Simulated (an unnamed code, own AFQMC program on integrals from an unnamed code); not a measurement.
# B₂+ (doublet): AFQMC on the coupled-cluster ladder, cc-pVQZ, part 2 of 2

unnamed code, Gaussian basis, and an in-house AFQMC program on its integrals; all values are calculated; cc-pVQZ, frozen cores. Earlier steps stand in the parts before.

**12. Phaseless AFQMC, CISD trial on UHF**

It reads the integrals that the CCSD(T) run on this determinant wrote.

Started as:

```
> afqmc ham --method phaseless --trial cisd --walkers 400 --populations 10 --least-time 60 --time-step 0.005 --steps-per-block 50 --equilibration-blocks 28 --max-blocks 4000 --target-error 0.00014 --factor-cut 1e-05 --start spin_pure --seed 2611 --release-times 0.24,0.51,0.99,1.62,2.4 --release-step 0.03 --release-every 3 --taylor-order 6
```

Output:

```text
orbitals 108  electrons 3 2  factors 680 of 680
reference energy -48.83958324 Eh
CCSD correlation -0.10418515 Eh in 21 cycles, weight of the determinant in the CISD state 0.8155
energy of the start -48.928199 Eh
 block  time / (1/Eh)  mean weight  energy / Eh
     1     0.250  1.0004  -48.937181
     2     0.500  1.0006  -48.942177
     3     0.750  0.9998  -48.946445
     4     1.000  0.9996  -48.948040
     5     1.250  1.0003  -48.948615
     6     1.500  0.9999  -48.950884
     7     1.750  0.9999  -48.950766
     8     2.000  1.0002  -48.951338
     9     2.250  1.0001  -48.955077
    10     2.500  1.0002  -48.957605
    15     3.750  1.0006  -48.960169
    29     7.250  0.9995  -48.958764
    43    10.750  0.9997  -48.956084
    57    14.250  1.0009  -48.958438
    71    17.750  1.0004  -48.958138
    85    21.250  1.0004  -48.956124
    99    24.750  1.0002  -48.956392
   113    28.250  0.9987  -48.954011
   127    31.750  1.0006  -48.957365
   141    35.250  1.0006  -48.959578
   155    38.750  1.0005  -48.957716
   169    42.250  1.0003  -48.955594
   183    45.750  1.0004  -48.956258
   197    49.250  0.9995  -48.953940
   211    52.750  1.0002  -48.956120
   225    56.250  1.0011  -48.956271
   239    59.750  0.9996  -48.956073
   253    63.250  1.0011  -48.953975
   267    66.750  1.0000  -48.955430
   281    70.250  1.0000  -48.957880
   295    73.750  0.9995  -48.951668
   309    77.250  1.0013  -48.955606
   323    80.750  1.0005  -48.956726
   337    84.250  0.9998  -48.957449
   351    87.750  0.9996  -48.956328
   365    91.250  1.0008  -48.954632
   379    94.750  0.9995  -48.955984
   393    98.250  1.0002  -48.954954
   407   101.750  0.9997  -48.956177
   421   105.250  0.9999  -48.957582
   435   108.750  1.0010  -48.958722
   449   112.250  0.9993  -48.954803
   463   115.750  1.0014  -48.948874
   477   119.250  1.0006  -48.955189
   491   122.750  0.9994  -48.953524
   505   126.250  1.0013  -48.956639
   519   129.750  1.0000  -48.958460
   533   133.250  1.0003  -48.960877
   547   136.750  1.0008  -48.956091
   561   140.250  1.0000  -48.960968
   575   143.750  1.0000  -48.957136
   589   147.250  1.0000  -48.954138
error from the spread of 10 populations
released: time / (1/Eh)  energy / Eh  error  mean overlap
  0.24  -48.956826  0.000154  0.9995
  0.51  -48.957159  0.000145  0.9978
  0.99  -48.957976  0.000160  0.9930
  1.62  -48.958676  0.000338  0.9896
  2.40  -48.959096  0.000295  0.9833
energy -48.956161 +/- 0.000182 Eh
```

Energy -1332.1650 ± 0.0049 eV. Caveats: constraint bias not in the error; large difference.

**13. Phaseless AFQMC, single-determinant trial on UHF**

It reads the integrals that the CCSD(T) run on this determinant wrote.

Started as:

```
> afqmc ham --method phaseless --trial hf --walkers 400 --populations 10 --least-time 40 --time-step 0.005 --steps-per-block 20 --equilibration-blocks 112 --max-blocks 4000 --target-error 0.0006999999999999999 --factor-cut 1e-05 --start spin_pure --seed 8489 --taylor-order 6
```

Output:

```text
orbitals 108  electrons 3 2  factors 680 of 680
reference energy -48.83958324 Eh
CCSD correlation -0.10418515 Eh in 21 cycles, weight of the determinant in the CISD state 0.8155
energy of the start -48.846086 Eh
 block  time / (1/Eh)  mean weight  energy / Eh
     1     0.100  1.0007  -48.865365
     2     0.200  0.9998  -48.881339
     3     0.300  1.0001  -48.893096
     4     0.400  1.0003  -48.903289
     5     0.500  1.0004  -48.909141
     6     0.600  1.0001  -48.916500
     7     0.700  1.0001  -48.921410
     8     0.800  1.0010  -48.927451
     9     0.900  1.0007  -48.932886
    10     1.000  1.0002  -48.935042
    21     2.100  1.0003  -48.952528
    41     4.100  1.0000  -48.959861
    61     6.100  0.9996  -48.950486
    81     8.100  0.9995  -48.957834
   101    10.100  1.0006  -48.948929
   121    12.100  1.0008  -48.963722
   141    14.100  1.0002  -48.947050
   161    16.100  1.0000  -48.950360
   181    18.100  1.0007  -48.959187
   201    20.100  1.0010  -48.944292
   221    22.100  1.0001  -48.951071
   241    24.100  1.0004  -48.951836
   261    26.100  1.0004  -48.952292
   281    28.100  1.0002  -48.961043
   301    30.100  0.9993  -48.950255
   321    32.100  1.0001  -48.944508
   341    34.100  1.0000  -48.947562
   361    36.100  1.0005  -48.947641
   381    38.100  1.0006  -48.947227
   401    40.100  1.0009  -48.948648
   421    42.100  1.0006  -48.952727
   441    44.100  1.0018  -48.944929
   461    46.100  0.9994  -48.949717
   481    48.100  1.0006  -48.948098
   501    50.100  0.9996  -48.946841
   521    52.100  0.9981  -48.951303
   541    54.100  1.0001  -48.960476
   561    56.100  0.9982  -48.948004
   581    58.100  0.9994  -48.948505
   601    60.100  1.0008  -48.947897
   621    62.100  1.0007  -48.941756
   641    64.100  0.9996  -48.945389
   661    66.100  1.0009  -48.950892
   681    68.100  1.0004  -48.955427
   701    70.100  0.9992  -48.941125
   721    72.100  0.9999  -48.947881
   741    74.100  0.9996  -48.945703
   761    76.100  1.0000  -48.957439
   781    78.100  1.0005  -48.952464
   801    80.100  0.9993  -48.948950
   821    82.100  1.0002  -48.949282
error from the spread of 10 populations
energy -48.951263 +/- 0.000930 Eh
```

Energy -1332.0317 ± 0.0253 eV. Caveats: constraint bias not in the error; large difference.

**14. AFQMC on the ladder**

On the UHF determinant, counted from CCSDT(Q) (a yardstick, not exact):

```
                                                             level  energy (eV)  from CCSDT(Q) (kJ/mol)  statistical error (kJ/mol)
                                                                HF   -1328.9928                  +316.5                                     
                                                               MP2   -1331.0131                  +121.6                                     
                                                              CCSD   -1331.8278                   +43.0                                     
                                                           CCSD(T)   -1332.0248                   +24.0                                     
                                                          CCSDT(Q)   -1332.2731                     0.0                                     
              Phaseless AFQMC, CISD trial, step 0.005, 400 walkers   -1332.1650                   +10.4                         0.5
Phaseless AFQMC, single-determinant trial, step 0.005, 400 walkers   -1332.0317                   +23.3                         2.4
```

The functionals' totals stand on their own zeros and serve differences with other points: PBE -1333.185 eV; r2SCAN -1334.686 eV; PBE0 -1333.480 eV; B3LYP -1335.655 eV; wB97M-V -1334.796 eV; B2PLYP -1334.135 eV.

**15. Results**

The summary covers parts 1 to 2.

| quantity | value |
| --- | --- |
| CCSD(T) on UHF from CCSDT(Q) | +24.0 kJ/mol |
| Phaseless AFQMC, CISD trial on UHF from CCSDT(Q) | +10.4 ± 0.5 kJ/mol |
| Phaseless AFQMC, single-determinant trial on UHF from CCSDT(Q) | +23.3 ± 2.4 kJ/mol |

**Reading.** On UHF the phaseless walk with the CISD trial lies +10.4 kJ/mol from CCSDT(Q), 22 times its error bar. A single-determinant trial moves the result by +12.9 kJ/mol. Error bars are statistical and leave out the constraint, the time step and what remains of the start.
